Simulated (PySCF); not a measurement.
Ground-state electric properties of a mixed set of molecules.

All values: CAM-B3LYP/def2-SVPD (PySCF) at GFN2-xTB geometries, gas phase, one conformer each. Core orbitals are frozen in the response; Δα² is half the sum of the squared differences of the principal polarisabilities.

Question: Rank by HOMO energy, lowest first.
A. `C=C/C=C/C=O`
B. `Cc1ccoc1`
C. `C(=C\F)/Cl`
D. `C=C(F)Cl`

Answer: D (-9.17 eV), C (-8.90 eV), A (-8.70 eV), B (-7.78 eV).

Question: Rank by mean static polarisability, highest first.
A. `C=CC(=O)C=C`
B. `C(/C=C/C=O)=C`
C. `Cc1ccoc1`
D. `C=C(F)Cl`

Answer: B (11.11 Å³), A (9.67 Å³), C (8.68 Å³), D (5.97 Å³).

Question: Rank by dipole moment, lowest first.
A. `[CH2:1]=[CH:2]/[CH:3]=[CH:4]/[CH:5]=[O:6]` with C1–C2–C3–C4 180°, C3–C4–C5–O6 180°
B. 2-cyclopenten-1-one (`C1=CCCC1=O`)
C. trans-1-chloro-2-fluoroethylene, `F/C=C/Cl`
D. `[CH2:1]=[CH:2][C:3](=[O:4])[CH:5]=[CH2:6]` with C1–C2–C3–O4 0°, C2–C3–C5–C6 180°
E. 1-chloro-1-fluoroethylene, `C=C(F)Cl`
F. `Cc1ccoc1` (3-methylfuran)

Answer: C (0.17 D), F (1.01 D), E (1.50 D), D (2.64 D), B (4.13 D), A (4.35 D).

All values together:

```
     SMILES  formula  μ (D)  HOMO (eV)  LUMO (eV)  α (Å³)  Δα (Å³)  electrons  α per electron (Å³)
   Cc1ccoc1    C5H6O   1.01      -7.78       1.43    8.68     3.89         44                0.197
C=C/C=C/C=O    C5H6O   4.35      -8.70      -1.28   11.11    12.03         44                0.252
C=CC(=O)C=C    C5H6O   2.64      -8.97      -1.27    9.67     7.34         44                0.220
   C=C(F)Cl  C2H2ClF   1.50      -9.17       0.82    5.97     3.19         40                0.149
 O=C1C=CCC1    C5H6O   4.13      -8.63      -0.27    8.71     4.35         44                0.198
   F/C=C/Cl  C2H2ClF   0.17      -8.90       0.78    5.92     3.48         40                0.148
```

Conformers: `[CH2:1]=[CH:2]/[CH:3]=[CH:4]/[CH:5]=[O:6]` with C1–C2–C3–C4 180°, C3–C4–C5–O6 180°; `[CH2:1]=[CH:2][C:3](=[O:4])[CH:5]=[CH2:6]` with C1–C2–C3–O4 0°, C2–C3–C5–C6 180°.

Timing: 6 timed runs behind this (TDDFT CAM-B3LYP/def2-SVPD; inputs of 6 to 12 atoms) took 4.5 to 24 s of wall time each (median 19 s), on one thread (processor not recorded).
